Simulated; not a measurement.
## Nudged elastic band run: AlH$_{3}$O$_{2}$

input.yaml

```yaml
crystal:
  periodic: [false, false, false]
  atoms:
    - { symbol: O, position_ang: [-1.2356, -0.8777, -0.6936] }
    - { symbol: Al, position_ang: [0.1634, 0.2016, -0.2778] }
    - { symbol: O, position_ang: [0.7567, 0.2442, 1.4346] }
    - { symbol: H, position_ang: [-1.9889, -0.2262, -0.5721] }
    - { symbol: H, position_ang: [0.8905, 1.0668, -1.4231] }
    - { symbol: H, position_ang: [1.456, -0.4726, 1.4858] }
magnetization:
  spin_polarized: true
basis:
  gaussian: { orbitals: def2-SVP }
hamiltonian:
  xc: pbe
  dispersion: d4
neb:
  order_check: false
  images: 9
  f_tol: 0.05
  max_iterations: 60
  final_atoms:
    - { symbol: O, position_ang: [-1.2356, -0.8777, -0.6936] }
    - { symbol: Al, position_ang: [0.1634, 0.2016, -0.2778] }
    - { symbol: O, position_ang: [0.7567, 0.2442, 1.4346] }
    - { symbol: H, position_ang: [-0.81732, 1.36539, -0.51312] }
    - { symbol: H, position_ang: [0.8905, 1.0668, -1.4231] }
    - { symbol: H, position_ang: [1.456, -0.4726, 1.4858] }
  initial_path:
    images:
      - { positions_ang: [[-1.2356, -0.8777, -0.6936], [0.1634, 0.2016, -0.2778], [0.7567, 0.2442, 1.4346], [-1.9889, -0.2262, -0.5721], [0.8905, 1.0668, -1.4231], [1.456, -0.4726, 1.4858]] }
      - { positions_ang: [[-1.19799152, -0.96582138, -0.70270439], [0.14598558, 0.1678945, -0.27937057], [0.73190315, 0.22902151, 1.43454231], [-1.930201, -0.10702532, -0.56382441], [0.83315324, 1.06572353, -1.41950989], [1.45925055, -0.45369283, 1.48466695]] }
      - { positions_ang: [[-1.16038303, -1.05394276, -0.71180879], [0.12857117, 0.134189, -0.28094114], [0.70710629, 0.21384301, 1.43448462], [-1.871502, 0.01214936, -0.55554882], [0.77580648, 1.06464705, -1.41591978], [1.46250109, -0.43478566, 1.48353391]] }
      - { positions_ang: [[-1.12277455, -1.14206415, -0.72091318], [0.11115675, 0.10048349, -0.28251171], [0.68230944, 0.19866452, 1.43442692], [-1.812803, 0.13132405, -0.54727322], [0.71845971, 1.06357058, -1.41232968], [1.46575164, -0.4158785, 1.48240086]] }
      - { positions_ang: [[-1.08516606, -1.23018553, -0.73001758], [0.09374233, 0.06677799, -0.28408228], [0.65751259, 0.18348603, 1.43436923], [-1.75410399, 0.25049873, -0.53899763], [0.66111295, 1.06249411, -1.40873957], [1.46900219, -0.39697133, 1.48126782]] }
      - { positions_ang: [[-1.04755758, -1.31830691, -0.73912197], [0.07632791, 0.03307249, -0.28565285], [0.63271573, 0.16830754, 1.43431154], [-1.69540499, 0.36967341, -0.53072204], [0.60376619, 1.06141763, -1.40514946], [1.47225273, -0.37806416, 1.48013477]] }
      - { positions_ang: [[-1.08516606, -1.23018553, -0.73001758], [0.09374233, 0.06677799, -0.28408228], [0.65751259, 0.18348603, 1.43436923], [-1.51978799, 0.56881673, -0.52720163], [0.66111295, 1.06249411, -1.40873957], [1.46900219, -0.39697133, 1.48126782]] }
      - { positions_ang: [[-1.12277455, -1.14206415, -0.72091318], [0.11115675, 0.10048349, -0.28251171], [0.68230944, 0.19866452, 1.43442692], [-1.344171, 0.76796005, -0.52368122], [0.71845971, 1.06357058, -1.41232968], [1.46575164, -0.4158785, 1.48240086]] }
      - { positions_ang: [[-1.16038303, -1.05394276, -0.71180879], [0.12857117, 0.134189, -0.28094114], [0.70710629, 0.21384301, 1.43448462], [-1.168554, 0.96710336, -0.52016082], [0.77580648, 1.06464705, -1.41591978], [1.46250109, -0.43478566, 1.48353391]] }
      - { positions_ang: [[-1.19799152, -0.96582138, -0.70270439], [0.14598558, 0.1678945, -0.27937057], [0.73190315, 0.22902151, 1.43454231], [-0.992937, 1.16624668, -0.51664041], [0.83315324, 1.06572353, -1.41950989], [1.45925055, -0.45369283, 1.48466695]] }
      - { positions_ang: [[-1.2356, -0.8777, -0.6936], [0.1634, 0.2016, -0.2778], [0.7567, 0.2442, 1.4346], [-0.81732, 1.36539, -0.51312], [0.8905, 1.0668, -1.4231], [1.456, -0.4726, 1.4858]] }
```

Run as:

```bash
$ dft run input.yaml --threads 1 --pin off --max-ram 2048MiB --backend cpu --events-out ev --progress --plain --runs-dir out
```

Output, in part (warnings, iteration lines):

```
WARN: NEB end point (image 0): max|allowed force component| = 2.074e0 eV/Å (the criterion of neb.relax_end_points is 1.000e-2). That is over neb.f_tol: it is no minimum, so the barrier can be far off. Relax it first
WARN: NEB end point (image 10): max|allowed force component| = 2.215e0 eV/Å (the criterion of neb.relax_end_points is 1.000e-2). That is over neb.f_tol: it is no minimum, so the barrier can be far off. Relax it first
NEB iter   1: max|band force component| = 3.641e0 eV/Å  barrier→ = 4.8114 eV  barrier← = 0.0000 eV  Δτ_max = 0.2000 Å  (2091 SCF iters)
NEB iter   2: max|band force component| = 3.091e0 eV/Å  barrier→ = 4.8114 eV  barrier← = 0.0000 eV  Δτ_max = 0.2000 Å  (421 SCF iters)
NEB iter   3: max|band force component| = 3.850e0 eV/Å  barrier→ = 4.8114 eV  barrier← = 0.0000 eV  Δτ_max = 0.1007 Å  (373 SCF iters)
NEB iter   4: max|band force component| = 2.883e0 eV/Å  barrier→ = 4.8114 eV  barrier← = 0.0000 eV  Δτ_max = 0.0995 Å  (395 SCF iters)
NEB iter   5: max|band force component| = 1.611e0 eV/Å  barrier→ = 4.8114 eV  barrier← = 0.0000 eV  Δτ_max = 0.0984 Å  (286 SCF iters)
NEB iter   6: max|band force component| = 5.520e-1 eV/Å  barrier→ = 4.8114 eV  barrier← = 0.0000 eV  Δτ_max = 0.1894 Å  (286 SCF iters)
NEB iter   7: max|band force component| = 2.081e0 eV/Å  barrier→ = 4.8114 eV  barrier← = 0.0000 eV  Δτ_max = 0.0992 Å  (305 SCF iters)
NEB iter   8: max|band force component| = 1.466e0 eV/Å  barrier→ = 4.1470 eV  barrier← = -0.6644 eV  CI = image 9  Δτ_max = 0.1211 Å  (282 SCF iters)
NEB iter   9: max|band force component| = 1.984e0 eV/Å  barrier→ = 4.2939 eV  barrier← = -0.5175 eV  CI = image 9  Δτ_max = 0.2000 Å  (294 SCF iters)
NEB iter  10: max|band force component| = 1.752e0 eV/Å  barrier→ = 4.4855 eV  barrier← = -0.3259 eV  CI = image 9  Δτ_max = 0.1994 Å  (282 SCF iters)
NEB iter  11: max|band force component| = 1.569e0 eV/Å  barrier→ = 4.3836 eV  barrier← = -0.4278 eV  CI = image 9  Δτ_max = 0.1982 Å  (276 SCF iters)
NEB iter  12: max|band force component| = 1.292e0 eV/Å  barrier→ = 4.3880 eV  barrier← = -0.4234 eV  CI = image 9  Δτ_max = 0.2000 Å  (306 SCF iters)
NEB iter  13: max|band force component| = 1.857e0 eV/Å  barrier→ = 4.4814 eV  barrier← = -0.3301 eV  CI = image 9  Δτ_max = 0.1986 Å  (284 SCF iters)
NEB iter  14: max|band force component| = 1.635e0 eV/Å  barrier→ = 4.4639 eV  barrier← = -0.3475 eV  CI = image 9  Δτ_max = 0.1996 Å  (286 SCF iters)
NEB iter  15: max|band force component| = 1.661e0 eV/Å  barrier→ = 4.4714 eV  barrier← = -0.3400 eV  CI = image 9  Δτ_max = 0.1989 Å  (288 SCF iters)
NEB iter  16: max|band force component| = 1.658e0 eV/Å  barrier→ = 4.4458 eV  barrier← = -0.3656 eV  CI = image 9  Δτ_max = 0.1992 Å  (272 SCF iters)
NEB iter  17: max|band force component| = 1.571e0 eV/Å  barrier→ = 4.4963 eV  barrier← = -0.3151 eV  CI = image 9  Δτ_max = 0.1996 Å  (285 SCF iters)
NEB iter  18: max|band force component| = 1.716e0 eV/Å  barrier→ = 4.4775 eV  barrier← = -0.3340 eV  CI = image 9  Δτ_max = 0.1999 Å  (277 SCF iters)
NEB iter  19: max|band force component| = 1.621e0 eV/Å  barrier→ = 4.5140 eV  barrier← = -0.2974 eV  CI = image 9  Δτ_max = 0.1991 Å  (279 SCF iters)
NEB iter  20: max|band force component| = 1.712e0 eV/Å  barrier→ = 4.4764 eV  barrier← = -0.3350 eV  CI = image 9  Δτ_max = 0.1999 Å  (281 SCF iters)
NEB iter  21: max|band force component| = 1.468e0 eV/Å  barrier→ = 4.4818 eV  barrier← = -0.3296 eV  CI = image 9  Δτ_max = 0.1989 Å  (280 SCF iters)
NEB iter  22: max|band force component| = 1.706e0 eV/Å  barrier→ = 4.4583 eV  barrier← = -0.3531 eV  CI = image 9  Δτ_max = 0.2000 Å  (288 SCF iters)
NEB iter  23: max|band force component| = 1.436e0 eV/Å  barrier→ = 4.4848 eV  barrier← = -0.3266 eV  CI = image 9  Δτ_max = 0.2000 Å  (285 SCF iters)
NEB iter  24: max|band force component| = 1.970e0 eV/Å  barrier→ = 4.4728 eV  barrier← = -0.3386 eV  CI = image 9  Δτ_max = 0.1003 Å  (295 SCF iters)
NEB iter  25: max|band force component| = 1.650e0 eV/Å  barrier→ = 4.4843 eV  barrier← = -0.3272 eV  CI = image 9  Δτ_max = 0.1959 Å  (266 SCF iters)
NEB iter  26: max|band force component| = 1.787e0 eV/Å  barrier→ = 4.5988 eV  barrier← = -0.2126 eV  CI = image 9  Δτ_max = 0.2000 Å  (297 SCF iters)
NEB iter  27: max|band force component| = 2.135e0 eV/Å  barrier→ = 4.6347 eV  barrier← = -0.1767 eV  CI = image 9  Δτ_max = 0.1978 Å  (286 SCF iters)
NEB iter  28: max|band force component| = 1.647e0 eV/Å  barrier→ = 4.4136 eV  barrier← = -0.3978 eV  CI = image 9  Δτ_max = 0.2000 Å  (288 SCF iters)
NEB iter  29: max|band force component| = 1.659e0 eV/Å  barrier→ = 4.4547 eV  barrier← = -0.3568 eV  CI = image 9  Δτ_max = 0.1892 Å  (295 SCF iters)
NEB iter  30: max|band force component| = 1.900e0 eV/Å  barrier→ = 4.4672 eV  barrier← = -0.3442 eV  CI = image 9  Δτ_max = 0.2000 Å  (287 SCF iters)
NEB iter  31: max|band force component| = 1.589e0 eV/Å  barrier→ = 4.4072 eV  barrier← = -0.4042 eV  CI = image 9  Δτ_max = 0.1995 Å  (269 SCF iters)
NEB iter  32: max|band force component| = 1.666e0 eV/Å  barrier→ = 4.4819 eV  barrier← = -0.3295 eV  CI = image 9  Δτ_max = 0.2000 Å  (266 SCF iters)
NEB iter  33: max|band force component| = 1.579e0 eV/Å  barrier→ = 4.4663 eV  barrier← = -0.3451 eV  CI = image 9  Δτ_max = 0.1989 Å  (270 SCF iters)
NEB iter  34: max|band force component| = 1.609e0 eV/Å  barrier→ = 4.4487 eV  barrier← = -0.3628 eV  CI = image 9  Δτ_max = 0.1982 Å  (276 SCF iters)
NEB iter  35: max|band force component| = 1.437e0 eV/Å  barrier→ = 4.4694 eV  barrier← = -0.3420 eV  CI = image 9  Δτ_max = 0.1989 Å  (276 SCF iters)
NEB iter  36: max|band force component| = 1.598e0 eV/Å  barrier→ = 4.4487 eV  barrier← = -0.3627 eV  CI = image 9  Δτ_max = 0.2000 Å  (275 SCF iters)
NEB iter  37: max|band force component| = 1.518e0 eV/Å  barrier→ = 4.4843 eV  barrier← = -0.3271 eV  CI = image 9  Δτ_max = 0.1995 Å  (291 SCF iters)
NEB iter  38: max|band force component| = 1.597e0 eV/Å  barrier→ = 4.4512 eV  barrier← = -0.3602 eV  CI = image 9  Δτ_max = 0.1987 Å  (288 SCF iters)
NEB iter  39: max|band force component| = 1.481e0 eV/Å  barrier→ = 4.4833 eV  barrier← = -0.3281 eV  CI = image 9  Δτ_max = 0.2000 Å  (295 SCF iters)
NEB iter  40: max|band force component| = 1.790e0 eV/Å  barrier→ = 4.4670 eV  barrier← = -0.3444 eV  CI = image 9  Δτ_max = 0.2000 Å  (284 SCF iters)
NEB iter  41: max|band force component| = 1.549e0 eV/Å  barrier→ = 4.4859 eV  barrier← = -0.3256 eV  CI = image 9  Δτ_max = 0.1993 Å  (292 SCF iters)
NEB iter  42: max|band force component| = 1.562e0 eV/Å  barrier→ = 4.4472 eV  barrier← = -0.3642 eV  CI = image 9  Δτ_max = 0.1992 Å  (287 SCF iters)
NEB iter  43: max|band force component| = 1.402e0 eV/Å  barrier→ = 4.4506 eV  barrier← = -0.3608 eV  CI = image 9  Δτ_max = 0.1993 Å  (290 SCF iters)
NEB iter  44: max|band force component| = 1.614e0 eV/Å  barrier→ = 4.4191 eV  barrier← = -0.3923 eV  CI = image 9  Δτ_max = 0.1998 Å  (287 SCF iters)
NEB iter  45: max|band force component| = 1.434e0 eV/Å  barrier→ = 4.4553 eV  barrier← = -0.3561 eV  CI = image 9  Δτ_max = 0.1997 Å  (295 SCF iters)
NEB iter  46: max|band force component| = 1.625e0 eV/Å  barrier→ = 4.4501 eV  barrier← = -0.3613 eV  CI = image 9  Δτ_max = 0.1996 Å  (290 SCF iters)
NEB iter  47: max|band force component| = 1.569e0 eV/Å  barrier→ = 4.4815 eV  barrier← = -0.3299 eV  CI = image 9  Δτ_max = 0.2000 Å  (292 SCF iters)
NEB iter  48: max|band force component| = 1.993e0 eV/Å  barrier→ = 4.4970 eV  barrier← = -0.3144 eV  CI = image 9  Δτ_max = 0.1979 Å  (301 SCF iters)
NEB iter  49: max|band force component| = 1.560e0 eV/Å  barrier→ = 4.4685 eV  barrier← = -0.3430 eV  CI = image 9  Δτ_max = 0.1986 Å  (293 SCF iters)
NEB iter  50: max|band force component| = 1.684e0 eV/Å  barrier→ = 4.4069 eV  barrier← = -0.4045 eV  CI = image 9  Δτ_max = 0.2000 Å  (280 SCF iters)
NEB iter  51: max|band force component| = 1.518e0 eV/Å  barrier→ = 4.4551 eV  barrier← = -0.3563 eV  CI = image 9  Δτ_max = 0.2000 Å  (288 SCF iters)
NEB iter  52: max|band force component| = 1.628e0 eV/Å  barrier→ = 4.4428 eV  barrier← = -0.3686 eV  CI = image 9  Δτ_max = 0.1988 Å  (272 SCF iters)
NEB iter  53: max|band force component| = 1.546e0 eV/Å  barrier→ = 4.4565 eV  barrier← = -0.3549 eV  CI = image 9  Δτ_max = 0.2000 Å  (273 SCF iters)
NEB iter  54: max|band force component| = 1.794e0 eV/Å  barrier→ = 4.4685 eV  barrier← = -0.3429 eV  CI = image 9  Δτ_max = 0.2000 Å  (281 SCF iters)
NEB iter  55: max|band force component| = 1.575e0 eV/Å  barrier→ = 4.4719 eV  barrier← = -0.3395 eV  CI = image 9  Δτ_max = 0.1990 Å  (281 SCF iters)
NEB iter  56: max|band force component| = 2.047e0 eV/Å  barrier→ = 4.4903 eV  barrier← = -0.3211 eV  CI = image 9  Δτ_max = 0.1975 Å  (284 SCF iters)
NEB iter  57: max|band force component| = 1.527e0 eV/Å  barrier→ = 4.4619 eV  barrier← = -0.3495 eV  CI = image 9  Δτ_max = 0.1987 Å  (288 SCF iters)
NEB iter  58: max|band force component| = 1.669e0 eV/Å  barrier→ = 4.4169 eV  barrier← = -0.3945 eV  CI = image 9  Δτ_max = 0.1999 Å  (276 SCF iters)
NEB iter  59: max|band force component| = 1.416e0 eV/Å  barrier→ = 4.4379 eV  barrier← = -0.3735 eV  CI = image 9  Δτ_max = 0.1995 Å  (290 SCF iters)
NEB iter  60: max|band force component| = 1.627e0 eV/Å  barrier→ = 4.4416 eV  barrier← = -0.3698 eV  CI = image 9  Δτ_max = 0.1991 Å  (277 SCF iters)
Error: NEB band did not converge after 60 iterations: max|band force component| = 1.63e0 eV/Å (threshold 5.0e-2); raise `neb.max_iterations` in a new run, which can start from the last band evaluated (`neb.initial_path`, with `crystal.atoms` and `neb.final_atoms` set to its first and last images), …
```

The run ended unconverged. The band didn't meet its force threshold, so its energies are provisional: the largest band force was still 1.63 eV/Å, and over the last iterations the top stayed at 4.81 eV. The end points aren't both relaxed to the band's threshold either. Inner images lie below an end point, which means an intermediate or an end that isn't the lowest structure nearby. The orbitals stay closed-shell, which can raise the energy where a bond breaks towards radicals; this wasn't checked here.

Final band (atoms are numbered from 1 in the order of the input):

```csv
image,path coordinate (Å),energy (kcal/mol),O1–H4 (Å),Al2–H4 (Å)
0,0.00,0.0,1.00,2.21
1,0.66,-12.2,0.97,2.38
2,1.32,-14.8,0.97,2.36
3,1.98,-11.9,0.97,2.38
4,2.63,-13.7,0.97,2.38
5,3.29,-11.9,0.97,2.37
6,3.95,-14.0,0.97,2.29
7,4.61,-4.3,0.99,2.04
8,5.27,50.6,1.40,1.68
9,5.93,102.4,2.24,1.59
10,6.18,111.0,2.29,1.54
```

Time of the run: 19 min on 1 thread of Arm Neoverse V1, with other jobs on the host, peak memory 0.14 GiB.
